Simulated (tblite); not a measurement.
**C2H3NO2 (SMILES N=C1OCO1): GFN2-xTB**

What is the vertical ionisation energy of C2H3NO2 at GFN2-xTB? 

The results are computed with tblite 0.8.0.

24 further runs of the same task are left out: 24 set aside as unsound or not needed.

### Step 1. Starting point

C2H3NO2: 8 atoms, total charge 0, spin state singlet. SMILES: `N=C1OCO1`. The coordinates come from a GFN2-xTB relaxation.

Bond lengths: N1–C2 1.233 Å, C2–O3 1.356 Å, O3–C4 1.415 Å, C2–O5 1.387 Å, C4–O5 1.410 Å, N1–H6 1.010 Å, C4–H7 1.095 Å, C4–H8 1.095 Å. Some angles: N1–C2–O3 129.5°, N1–C2–O5 135.1°, O3–C2–O5 95.4°, C2–O3–C4 86.9°, O3–C4–O5 91.8°, C2–O5–C4 85.9°, C2–N1–H6 116.0°, O3–C4–H7 113.1°, O3–C4–H8 113.0°, O5–C4–H7 113.2°.

### Step 2. Energy and gradient at GFN2-xTB

run.py reads:

```python
# GFN2-xTB energy and gradient
import json
import numpy as np
from tblite.interface import Calculator

symbols = ["N", "C", "O", "C", "O", "H", "H", "H"]
numbers = np.array([7, 6, 8, 6, 8, 1, 1, 1])
positions = np.array([  # bohr
    [-1.031431, 3.560943, -0.322274],
    [-0.361089, 1.332635, -0.189634],
    [0.755380, -0.139934, -1.963766],
    [0.729793, -2.100279, -0.144545],
    [-0.431462, -0.521168, 1.661466],
    [-1.833923, 4.289641, 1.248882],
    [2.624471, -2.716651, 0.410826],
    [-0.451739, -3.705167, -0.700937],
])

tb = Calculator("GFN2-xTB", numbers, positions, charge=0, uhf=0)
tb.set("accuracy", 0.1)
tb.add("spin-polarization", 1.0)
sp = tb.singlepoint()

print(f"E(total): {sp.get('energy'):.8f} Eh")
eps = np.atleast_2d(sp.get("orbital-energies")) * 27.211386
occ = np.atleast_2d(sp.get("orbital-occupations"))
filled = occ.sum(axis=0) if eps.shape[0] == 1 else occ[0]
homo = np.nonzero(filled > 0.5)[0].max()
print("  MO   occupation   energy/eV")
for i in range(max(0, homo - 4), min(eps.shape[1], homo + 5)):
    print(f"{i + 1:4d} {filled[i]:10.4f} {eps[0, i]:12.4f}")
mu = sp.get("dipole") * 2.541746
print(f"|mu|: {np.linalg.norm(mu):.4f} D, components " + " ".join(f"{c:.4f}" for c in mu))
q = sp.get("charges")
g = sp.get("gradient")
print("atom     charge      dE/dx        dE/dy        dE/dz   (Eh/bohr)")
for i, s in enumerate(symbols):
    print(f"{s:<2}{i + 1:<3} {q[i]:9.4f} {g[i, 0]:12.7f} {g[i, 1]:12.7f} {g[i, 2]:12.7f}")
print(f"gradient norm {np.linalg.norm(g):.6f} Eh/bohr")
out = {k: np.asarray(sp.get(k)).tolist() for k in ("energy", "gradient", "charges", "dipole", "orbital-energies", "orbital-occupations")}
out.update(symbols=symbols, positions=(positions * 0.529177210903).tolist())
json.dump(out, open("results.json", "w"))
```

Command:

```console
$ python run.py
```

Standard output:

```text
------------------------------------------------------------
  cycle        total energy    energy error   density error
------------------------------------------------------------
      1     -16.56267346740  -1.6703754E+01   1.9263995E-01
      2     -16.79942969593  -2.3675623E-01   8.3094779E-02
      3     -16.82472550523  -2.5295809E-02   4.4538168E-02
      4     -16.83122735207  -6.5018468E-03   1.3291641E-02
      5     -16.83175549181  -5.2813974E-04   4.6614733E-03
      6     -16.83178171691  -2.6225103E-05   8.4217706E-04
      7     -16.83178497343  -3.2565173E-06   3.7215460E-04
      8     -16.83178512761  -1.5418119E-07   4.1810317E-05
      9     -16.83178513145  -3.8410164E-09   1.7224358E-05
     10     -16.83178513170  -2.4546409E-10   5.7256432E-06
     11     -16.83178513190  -1.9969804E-10   3.2260658E-06
     12     -16.83178513201  -1.0972556E-10   4.7320292E-07
------------------------------------------------------------

 total:                                   0.007 sec
E(total): -16.83178513 Eh
  MO   occupation   energy/eV
  10     1.0000     -14.4565
  11     1.0000     -14.0819
  12     1.0000     -13.9857
  13     1.0000     -11.9518
  14     1.0000     -11.5304
  15     0.0000      -6.0872
  16     0.0000      -1.9062
  17     0.0000       0.2020
  18     0.0000       1.3639
|mu|: 2.8434 D, components 0.3213 -2.4917 1.3315
atom     charge      dE/dx        dE/dy        dE/dz   (Eh/bohr)
N 1     -0.3531   -0.0000405   -0.0000796    0.0002347
C 2      0.3896   -0.0000300    0.0002276   -0.0003409
O 3     -0.2744   -0.0000787    0.0000283    0.0001124
C 4      0.2295    0.0003640   -0.0001907    0.0000062
O 5     -0.3181   -0.0000499   -0.0000390    0.0001553
H 6      0.1920    0.0000404    0.0000265   -0.0001190
H 7      0.0673   -0.0001432    0.0000137   -0.0000230
H 8      0.0672   -0.0000621    0.0000132   -0.0000257
gradient norm 0.000701 Eh/bohr
```

Run time: 0.23 s. Hardware: 1 thread of Intel Xeon at 2.70GHz, shared host.

### Step 3. The doublet cation

geom.xyz reads:

```xyz
8

N     -0.545810     1.884370    -0.170540
C     -0.191080     0.705200    -0.100350
O      0.399730    -0.074050    -1.039180
C      0.386190    -1.111420    -0.076490
O     -0.228320    -0.275790     0.879210
H     -0.970470     2.269980     0.660880
H      1.388810    -1.437590     0.217400
H     -0.239050    -1.960690    -0.370920
```

run.py reads:

```python
import json
import numpy as np
from tblite.interface import Calculator
from tblite.interface import symbols_to_numbers

symbols = list(map(str, np.loadtxt("geom.xyz", skiprows=2, usecols=0, dtype=str, ndmin=1)))
numbers = np.array(symbols_to_numbers(symbols))
positions = np.loadtxt("geom.xyz", skiprows=2, usecols=(1, 2, 3), ndmin=2) / 0.5291772

calc = Calculator("GFN2-xTB", numbers, positions, charge=1, uhf=1)
calc.set("accuracy", 0.1)
calc.add("spin-polarization", 1.0)
res = calc.singlepoint()

print(f"Total energy: {res.get('energy'):.8f} Eh")
eps = np.atleast_2d(res.get("orbital-energies")) * 27.211386
occ = np.atleast_2d(res.get("orbital-occupations"))
filled = occ.sum(axis=0) if eps.shape[0] == 1 else occ[0]
homo = np.nonzero(filled > 0.5)[0].max()
print(f"HOMO {eps[0, homo]:.4f} eV")
if homo + 1 < eps.shape[1]:
    print(f"LUMO {eps[0, homo + 1]:.4f} eV, gap {eps[0, homo + 1] - eps[0, homo]:.4f} eV")
mu = res.get("dipole") * 2.541746
print(f"|mu|: {np.linalg.norm(mu):.4f} D, components " + " ".join(f"{c:.4f}" for c in mu))
q = res.get("charges")
g = res.get("gradient")
print("atom     charge      dE/dx        dE/dy        dE/dz   (Eh/bohr)")
for i, s in enumerate(symbols):
    print(f"{s:<2}{i + 1:<3} {q[i]:9.4f} {g[i, 0]:12.7f} {g[i, 1]:12.7f} {g[i, 2]:12.7f}")
print(f"gradient norm {np.linalg.norm(g):.6f} Eh/bohr")
out = {k: np.asarray(res.get(k)).tolist() for k in ("energy", "gradient", "charges", "dipole", "orbital-energies", "orbital-occupations")}
out.update(symbols=symbols, positions=(positions * 0.529177210903).tolist())
json.dump(out, open("results.json", "w"))
```

Command:

```console
$ python run.py
```

Standard output:

```text
------------------------------------------------------------
  cycle        total energy    energy error   density error
------------------------------------------------------------
      1     -16.10536236866  -1.6246442E+01   1.6929115E-01
      2     -16.14557485813  -4.0212489E-02   1.3439524E-01
      3     -16.23953843982  -9.3963582E-02   6.9083416E-02
      4     -16.26516966485  -2.5631225E-02   4.0512179E-02
      5     -16.26824072829  -3.0710634E-03   2.2677601E-02
      6     -16.25945625014   8.7844781E-03   4.4233020E-02
      7     -16.25977774568  -3.2149553E-04   4.4258180E-02
      8     -16.26251326055  -2.7355149E-03   3.8221032E-02
      9     -16.26000798855   2.5052720E-03   4.3125526E-02
     10     -16.26881172086  -8.8037323E-03   6.8053218E-03
     11     -16.26895217571  -1.4045485E-04   4.2691570E-03
     12     -16.26889902093   5.3154772E-05   5.4787683E-03
     13     -16.26904338088  -1.4435995E-04   3.5087602E-04
     14     -16.26904305627   3.2461852E-07   4.4037648E-04
     15     -16.26904392058  -8.6431648E-07   1.1546792E-04
     16     -16.26904397177  -5.1185005E-08   5.5839836E-05
     17     -16.26904396937   2.3924827E-09   6.1709307E-05
     18     -16.26904398473  -1.5353351E-08   2.4295838E-05
     19     -16.26904398755  -2.8197604E-09   1.4700448E-06
------------------------------------------------------------

 total:                                   0.012 sec
Total energy: -16.26904399 Eh
HOMO -19.2604 eV
LUMO -13.5850 eV, gap 5.6754 eV
|mu|: 1.2451 D, components -0.1212 -0.7424 0.9922
atom     charge      dE/dx        dE/dy        dE/dz   (Eh/bohr)
N 1     -0.0740    0.0085074   -0.0161419   -0.0091074
C 2      0.3988   -0.0194910    0.0503418    0.0087706
O 3     -0.1129    0.0073918   -0.0018851   -0.0187553
C 4      0.1973    0.0055999   -0.0176927    0.0009171
O 5     -0.1502   -0.0030905   -0.0127992    0.0200444
H 6      0.3065    0.0053847   -0.0144835   -0.0019697
H 7      0.2172   -0.0055327    0.0052676   -0.0011584
H 8      0.2173    0.0012305    0.0073929    0.0012586
gradient norm 0.071396 Eh/bohr
```

Run time: 0.27 s. Hardware: 1 thread of Intel Xeon at 2.70GHz, shared host.

### Step 4. Results

Level: GFN2-xTB.

```
                                             quantity         value
                        singlet C2H3NO2: total energy  -16.83179 Eh
                       singlet C2H3NO2: dipole moment        2.84 D
                         singlet C2H3NO2: HOMO energy     -11.53 eV
                         singlet C2H3NO2: LUMO energy      -6.09 eV
                       singlet C2H3NO2: HOMO–LUMO gap       5.44 eV
            singlet C2H3NO2: largest force on an atom    0.021 eV/Å
                         doublet cation: total energy  -16.26904 Eh
doublet cation: HOMO energy (as the program lists it)     -19.26 eV
doublet cation: LUMO energy (as the program lists it)     -13.59 eV
             doublet cation: largest force on an atom    2.812 eV/Å
   vertical ionisation energy (to the doublet cation)     15.313 eV
```

In words: Removing an electron at fixed nuclei costs 15.31 eV (353 kcal/mol). No empirical shift is applied, and without it xTB methods put this difference several eV too high. Mulliken charges (singlet C2H3NO2) run from -0.35 on N1 to +0.39 on C2. Mulliken charges (doublet cation) run from -0.15 on O5 to +0.40 on C2.
